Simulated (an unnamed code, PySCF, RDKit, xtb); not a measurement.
# C2H3O+: a search for the lowest isomer, part 2 of 2

Given the formula C2H3O+ (charge +1) and nothing else, which arrangement of the atoms is the most stable in the gas at 298.15 K, and what are its properties?

xtb, the unnamed code and PySCF; isolated molecules. Earlier steps stand in the parts before.

## (13) Frequencies after a tight-binding relaxation (GFN2-xTB)

start.xyz reads:

```xyz
6
c710a
C     -0.355534    -0.400794     2.217166
C      0.641424     0.532546     2.583693
O      1.428550     1.269871     2.872604
H     -0.870246    -0.025974     1.322043
H     -1.061734    -0.501467     3.052495
H      0.129849    -1.363401     2.006393
```

Started as:

```sh
$ xtb start.xyz --gfn 2 --ohess tight --chrg 1
```

Standard output, cut to the lines that bear on the results:

```text
* xtb version 6.7.1
[...]
          :  # basis functions                  15          :
[...]
          :  # electrons                        16          :
[...]
          :  Hamiltonian                  GFN2-xTB          :
[...]
          :  net charge                          1          :
          :  unpaired electrons                  0          :
[...]
   *** convergence criteria satisfied after 10 iterations ***
[...]
   *** GEOMETRY OPTIMIZATION CONVERGED AFTER 5 ITERATIONS ***
[...]
   *** convergence criteria satisfied after 3 iterations ***
[...]
         ::                     SUMMARY                     ::
         :::::::::::::::::::::::::::::::::::::::::::::::::::::
         :: total energy              -9.367293394930 Eh    ::
         :: gradient norm              0.000124557083 Eh/a0 ::
         :: HOMO-LUMO gap              6.036372570602 eV    ::
         ::.................................................::
         :: SCC energy                -9.528109318888 Eh    ::
         :: -> isotropic ES            0.143958415208 Eh    ::
         :: -> anisotropic ES         -0.017929006192 Eh    ::
         :: -> anisotropic XC          0.006557697022 Eh    ::
         :: -> dispersion             -0.001190676897 Eh    ::
         :: repulsion energy           0.160815923958 Eh    ::
         :: add. restraining           0.000000000000 Eh    ::
         :: total charge               1.000000000000 e     ::
         :::::::::::::::::::::::::::::::::::::::::::::::::::::
[...]
         8        2.0000           -0.7552558             -20.5516 (HOMO)
         9                         -0.5334232             -14.5152 (LUMO)
[...]
     #   Z          covCN         q      C6AA      α(0)
     1   6 C        3.750    -0.166    23.788     6.956
     2   6 C        1.836     0.359    23.262     7.792
     3   8 O        0.856     0.095    13.899     4.998
     4   1 H        0.923     0.237     0.929     1.507
     5   1 H        0.923     0.237     0.929     1.507
     6   1 H        0.923     0.237     0.929     1.508
[...]
          | TOTAL ENERGY               -9.367293394931 Eh   |
          | TOTAL ENTHALPY             -9.320308897679 Eh   |
          | TOTAL FREE ENERGY          -9.347793399965 Eh   |
          | GRADIENT NORM               0.000124505865 Eh/α |
[...]
```

## (14) Electronic excitations (TD-PBE0/def2-SVPD)

An in-house driver calls PySCF's response routines at TD-PBE0/def2-SVPD; it has no typed input.

Standard output:

```text
coarse grid: 5120 points
cycle   1  E = -152.5154107073  dE =  7.730e-01  |g| = 6.440e-01  |ddm| = 3.007e+00
cycle   2  E = -152.1318141505  dE =  3.836e-01  |g| = 1.591e+00  |ddm| = 1.654e+00
cycle   3  E = -152.6076242617  dE = -4.758e-01  |g| = 1.148e-01  |ddm| = 1.084e+00
cycle   4  E = -152.6106850596  dE = -3.061e-03  |g| = 3.810e-02  |ddm| = 1.835e-01
cycle   5  E = -152.6110095511  dE = -3.245e-04  |g| = 6.457e-03  |ddm| = 4.917e-02
cycle   6  E = -152.6110184213  dE = -8.870e-06  |g| = 1.416e-03  |ddm| = 9.352e-03
final grid: 49744 points
cycle   7  E = -152.6392818487  dE =  1.300e-05  |g| = 1.353e-02  |ddm| = 3.159e-02
cycle   8  E = -152.6391428512  dE =  1.390e-04  |g| = 3.036e-02  |ddm| = 3.010e-02
cycle   9  E = -152.6393171602  dE = -1.743e-04  |g| = 1.593e-03  |ddm| = 2.020e-02
cycle  10  E = -152.6393177273  dE = -5.671e-07  |g| = 1.048e-04  |ddm| = 1.915e-03
cycle  11  E = -152.6393177304  dE = -3.094e-09  |g| = 4.256e-05  |ddm| = 2.313e-04
cycle  12  E = -152.6393177308  dE = -4.743e-10  |g| = 9.936e-06  |ddm| = 6.150e-05
converged SCF energy = -152.6393177308

Static polarisability (au): isotropic 21.738, principal 17.224 17.225 30.764

Singlet excitations
state   eV       nm        f      main configurations
  1   8.5636    144.8   0.00000   H-1->L 0.47, H->L+1 0.47
  2   8.8748    139.7   0.00662   H->L+1 0.45, H-1->L 0.45
  3   8.8749    139.7   0.00663   H->L 0.45, H-1->L+1 0.45
  4  10.6564    116.3   0.00000   H-4->L 0.47, H-3->L+1 0.47
  5  10.8660    114.1   0.62396   H->L 0.44, H-1->L+1 0.44
  6  10.9950    112.8   0.00134   H-3->L+1 0.40, H-4->L 0.40, H-2->L 0.13
  7  10.9952    112.8   0.00136   H-4->L+1 0.40, H-3->L 0.40, H-2->L+1 0.13
  8  11.2651    110.1   0.00517   H-2->L+1 0.76

Triplet excitations (Tamm-Dancoff, eV): 7.4821 7.9676 7.9677
```

The roots found:

| excited state | energy (eV) | strength |
| --- | --- | --- |
| 1 | 8.564 | 0.0000 |
| 2 | 8.875 | 0.0066 |
| 3 | 8.875 | 0.0066 |
| 4 | 10.656 | 0.0000 |
| 5 | 10.866 | 0.6240 |
| 6 | 10.995 | 0.0013 |
| 7 | 10.995 | 0.0014 |
| 8 | 11.265 | 0.0052 |

## (15) NMR shieldings (GIAO PBE0/pcSseg-1)

An in-house driver calls PySCF's response routines at GIAO PBE0/pcSseg-1; it has no typed input.

Standard output:

```text
coarse grid: 5120 points
cycle   1  E = -152.6047298059  dE =  7.902e-01  |g| = 6.613e-01  |ddm| = 2.079e+00
cycle   2  E = -152.1991336561  dE =  4.056e-01  |g| = 1.650e+00  |ddm| = 1.075e+00
cycle   3  E = -152.6978458424  dE = -4.987e-01  |g| = 1.135e-01  |ddm| = 7.326e-01
cycle   4  E = -152.7005973404  dE = -2.751e-03  |g| = 4.259e-02  |ddm| = 1.006e-01
cycle   5  E = -152.7009829892  dE = -3.856e-04  |g| = 6.246e-03  |ddm| = 2.857e-02
cycle   6  E = -152.7009905038  dE = -7.515e-06  |g| = 1.612e-03  |ddm| = 4.007e-03
final grid: 49744 points
cycle   7  E = -152.7296734868  dE =  1.724e-05  |g| = 1.488e-02  |ddm| = 1.464e-02
cycle   8  E = -152.7295082185  dE =  1.653e-04  |g| = 3.368e-02  |ddm| = 2.096e-02
cycle   9  E = -152.7297143111  dE = -2.061e-04  |g| = 1.671e-03  |ddm| = 1.485e-02
cycle  10  E = -152.7297149135  dE = -6.023e-07  |g| = 1.191e-04  |ddm| = 9.498e-04
cycle  11  E = -152.7297149171  dE = -3.595e-09  |g| = 5.125e-05  |ddm| = 1.468e-04
cycle  12  E = -152.7297149177  dE = -6.592e-10  |g| = 1.146e-05  |ddm| = 3.820e-05
converged SCF energy = -152.7297149177

GIAO shielding tensors (ppm)
atom      isotropic    diamagn.    paramagn.     s11        s22        s33       span
  0 C      185.732     252.516     -66.783    172.460    172.462    212.275     39.815
  1 C       23.400     263.150    -239.750   -104.005   -104.004    278.208    382.213
  2 O      -31.611     395.186    -426.797   -230.637   -230.617    366.421    597.058
  3 H       27.366      30.147      -2.780     22.870     24.306     34.922     12.052
  4 H       27.367      21.372       5.995     22.871     24.305     34.925     12.054
  5 H       27.367      26.508       0.859     22.871     24.305     34.924     12.053
```

Isotropic shieldings, averaged over atoms that the bond graph makes equivalent (absolute, not shifts):

| atoms | shielding (ppm) |
| --- | --- |
| C1 | 185.7 |
| C2 | 23.4 |
| O3 | -31.6 |
| H4, H5, H6 | 27.37 |

## (16) One electron fewer at the same geometry (PBE0/def2-TZVPD)

input.yaml reads:

```yaml
crystal:
  periodic: [false, false, false]
  atoms:
    - {symbol: C, position_ang: [-0.355534, -0.400794, 2.217166]}
    - {symbol: C, position_ang: [0.641424, 0.532546, 2.583693]}
    - {symbol: O, position_ang: [1.428550, 1.269871, 2.872604]}
    - {symbol: H, position_ang: [-0.870246, -0.025974, 1.322043]}
    - {symbol: H, position_ang: [-1.061734, -0.501467, 3.052495]}
    - {symbol: H, position_ang: [0.129849, -1.363401, 2.006393]}
basis:
  gaussian:
    orbitals: def2-TZVPD
total_charge: 2
magnetization:
  spin_polarized: true
  initial_magnetization: 1
hamiltonian:
  xc: {name: PBE0}
```

Started as:

```sh
$ dft run input.yaml --threads 2 --pin off --max-ram 4350MiB --events-out events.jsonl --progress --plain --runs-dir runs
```

Standard output:

```text
Warning: RAYON_NUM_THREADS=2 ignored (pool sized by the plan → 2); use --threads N
Functional definition: PBE0
  name "PBE0"
  parameter a = 0.25
  parameter kappa = 0.804
  parameter beta = 0.06672455060314922
  exchange = (1 - a)*pbe_x(kappa = kappa, mu = beta*pi^2/3) + a*exact_x
  correlation = pbe_c(beta = beta)
685 factors; their error is unknown
mean field evaluation 1: about -4121.6166 eV, gradient 6.5e1 eV
mean field evaluation 2: about -4057.4599 eV, gradient 1.2e2 eV
mean field evaluation 4: about -4135.7549 eV, gradient 7.1e0 eV
mean field evaluation 8: about -4136.1132 eV, gradient 4.2e-1 eV
mean field evaluation 16: about -4136.1181 eV, gradient 2.3e-2 eV
mean field evaluation 32: about -4136.1195 eV, gradient 3.5e-5 eV
mean field evaluation 64: about -4136.1194 eV, gradient 1.8e-4 eV
mean field -4136.11947288 eV, -151.9995870657 hartree, gradient 2.5e-6 eV, S^2 0.773315; 2 other end points of the search recorded, 0 dependent functions left out
reference -4136.11949317 eV, -151.9995878114 hartree; 11, 10 occupied and 130, 131 virtual orbitals, 685 factors
Total energy: -4136.11949317 eV, -151.9995878114 hartree
```

Run time: 34 s. Hardware: 2 threads of Intel Xeon at 2.50GHz (Skylake/Cascade Lake), shared host.

Difference from the parent: 22.02 eV.

## (17) One electron more at the same geometry (PBE0/def2-TZVPD)

input.yaml reads:

```yaml
basis:
  gaussian:
    orbitals: def2-TZVPD
crystal:
  periodic: [false, false, false]
  atoms:
    - symbol: C
      position_ang: [-0.355534, -0.400794, 2.217166]
    - symbol: C
      position_ang: [0.641424, 0.532546, 2.583693]
    - symbol: O
      position_ang: [1.428550, 1.269871, 2.872604]
    - symbol: H
      position_ang: [-0.870246, -0.025974, 1.322043]
    - symbol: H
      position_ang: [-1.061734, -0.501467, 3.052495]
    - symbol: H
      position_ang: [0.129849, -1.363401, 2.006393]
magnetization:
  spin_polarized: true
  initial_magnetization: 1
hamiltonian:
  xc: pbe0
scf:
  lower_state_search: off
```

Started as:

```sh
$ dft run input.yaml --threads 2 --pin off --max-ram 4350MiB --events-out events.jsonl --progress --plain --runs-dir runs
```

Standard output, cut to the lines that bear on the results:

```text
Warning: RAYON_NUM_THREADS=2 ignored (pool sized by the plan → 2); use --threads N
Functional definition: PBE0
  name "PBE0"
[...]
685 factors; their error is unknown
[...]
mean field -4163.71845138 eV, -153.0138308184 hartree, gradient 2.6e-6 eV, S^2 0.754478; 0 other end points of the search recorded, 0 dependent functions left out
reference -4163.71848665 eV, -153.0138321148 hartree; 12, 11 occupied and 129, 130 virtual orbitals, 685 factors
Total energy: -4163.71848665 eV, -153.0138321148 hartree
Checks for a lower state left out: stability, starts, cluster_reference, orbital_swaps, neighbouring_geometries, increment
```

Wall time 11 s (2 threads of Intel Xeon at 2.50GHz (Skylake/Cascade Lake), shared host).

Parent less the species with the added electron: 5.58 eV.

## (18) The triplet at the same geometry (PBE0/def2-TZVPD)

Changes to input.yaml since step 17:

```diff
@@ -1,4 +1 @@
-basis:
-  gaussian:
-    orbitals: def2-TZVPD
 crystal:
@@ -18,8 +15,6 @@
       position_ang: [0.129849, -1.363401, 2.006393]
-magnetization:
-  spin_polarized: true
-  initial_magnetization: 1
-hamiltonian:
-  xc: pbe0
-scf:
-  lower_state_search: off
+basis:
+  gaussian: {orbitals: def2-TZVPD}
+total_charge: 1
+magnetization: {spin_polarized: true, initial_magnetization: 2}
+hamiltonian: {xc: {name: PBE0}}
```

Started as:

```sh
$ dft run input.yaml --threads 2 --pin off --max-ram 4350MiB --events-out events.jsonl --progress --plain --runs-dir runs
```

Standard output:

```text
Warning: RAYON_NUM_THREADS=2 ignored (pool sized by the plan → 2); use --threads N
Functional definition: PBE0
  name "PBE0"
  parameter a = 0.25
  parameter kappa = 0.804
  parameter beta = 0.06672455060314922
  exchange = (1 - a)*pbe_x(kappa = kappa, mu = beta*pi^2/3) + a*exact_x
  correlation = pbe_c(beta = beta)
685 factors; their error is unknown
mean field evaluation 1: about -4140.5974 eV, gradient 4.8e1 eV
mean field evaluation 2: about -4106.9015 eV, gradient 8.7e1 eV
mean field evaluation 4: about -4149.6636 eV, gradient 1.1e1 eV
mean field evaluation 8: about -4150.4120 eV, gradient 5.1e-1 eV
mean field evaluation 16: about -4150.4318 eV, gradient 2.7e-3 eV
mean field evaluation 32: about -4150.4318 eV, gradient 5.2e-5 eV
mean field evaluation 64: about -4149.8091 eV, gradient 5.5e0 eV
mean field -4150.43183610 eV, -152.5255567130 hartree, gradient 4.9e-6 eV, S^2 2.006889; 4 other end points of the search recorded, 0 dependent functions left out
reference -4150.43186188 eV, -152.5255576604 hartree; 12, 10 occupied and 129, 131 virtual orbitals, 685 factors
Total energy: -4150.43186188 eV, -152.5255576604 hartree
```

Run time: 32 s. Hardware: 2 threads of Intel Xeon at 2.50GHz (Skylake/Cascade Lake), shared host.

It lies 7.71 eV above the singlet.

## (19) Stability of the closed-shell solution (PBE0/def2-SVP)

geometry.xyz reads:

```xyz
6
C2H3O
C     -0.355534    -0.400794     2.217166
C      0.641424     0.532546     2.583693
O      1.428550     1.269871     2.872604
H     -0.870246    -0.025974     1.322043
H     -1.061734    -0.501467     3.052495
H      0.129849    -1.363401     2.006393
```

job.py reads:

```python
# C[C+]=O
from pyscf import gto, dft

molecule = gto.Mole()
molecule.atom = 'geometry.xyz'
molecule.verbose = 3
molecule.spin = 0
molecule.basis = 'def2-svp'
molecule.max_memory = 3100
molecule.charge = 1
molecule.build()

calc0 = dft.RKS(molecule, xc='pbe0')
calc0 = calc0.density_fit(auxbasis='def2-universal-jkfit')
calc0.grids.level = 3
calc0.max_cycle = 100
calc0.kernel()
if not calc0.converged:
    calc0 = calc0.newton().run(calc0.mo_coeff, calc0.mo_occ)

e_final = calc0.e_tot
print('E(%s) = %.9f' % ('PBE0', e_final))
mo_i, mo_e, stable_i, stable_e = calc0.stability(internal=True, external=True, return_status=True)
print('stable: internal', stable_i, 'external', stable_e)
```

Started as:

```sh
$ OMP_NUM_THREADS=2 python job.py
```

Standard output:

```text
converged SCF energy = -152.632993257136
E(PBE0) = -152.632993257
<class 'pyscf.df.df_jk.DFRKS'> wavefunction is stable in the internal stability analysis
<class 'pyscf.df.df_jk.DFRKS'> wavefunction is stable in the real -> complex stability analysis
<class 'pyscf.df.df_jk.DFRKS'> wavefunction is stable in the RHF/RKS -> UHF/UKS stability analysis
stable: internal True external True
```

## (20) Results

The summary covers parts 1 to 2.

| quantity | value |
| --- | --- |
| lowest structure found | C[C+]=O, singlet, C3v |
| next finalist | C=[C+]O, singlet, 41.6 kcal/mol higher in G |
| share at equilibrium, among the finalists | 100.0 % |
| funnel | 17 starts, 5 minima at GFN2-xTB, 7 screening runs, 3 relaxed, 3 ranked |
| harmonic wavenumbers, lowest and highest (r2SCAN-D4/def2-TZVP) | 420 and 3085 cm⁻¹ |
| rotational constants, same geometry | 5.134, 0.3092, 0.3092 cm⁻¹ |
| HOMO energy (PBE0/def2-TZVPD) | -19.16 eV |
| LUMO energy (PBE0/def2-TZVPD) | -8.30 eV |
| HOMO–LUMO gap (PBE0/def2-TZVPD) | 10.86 eV |
| lowest excitation (TD-PBE0/def2-SVPD) | 8.56 eV (f = 0.000) |
| lowest triplet excitation, same level, Tamm-Dancoff | 7.48 eV |
| vertical ionisation energy | 22.02 eV |
| vertical recombination energy (electron added) | 5.58 eV |
| vertical triplet less singlet | +7.71 eV |

**Reading.** The lowest structure found is `C[C+]=O`. Among the finalists first place is clear (41.6 kcal/mol); structures outside the list aren't covered. GFN2-xTB, HF/STO-3G, r2SCAN-D4/def2-SVP, r2SCAN-D4/def2-TZVP, HF/def2-TZVPP and MP2/def2-TZVPP already put its bonding pattern lowest among the structures in one piece. A large T1 diagnostic among the finalists warns that one reference determinant may not suffice. It concerns: the finalist [CH+]1CO1 (singlet). The search is not exhaustive (a finite list of starts, one conformer a finalist), so a lower isomer can't be ruled out. Patterns outside the rules of the enumeration were met only by chance.
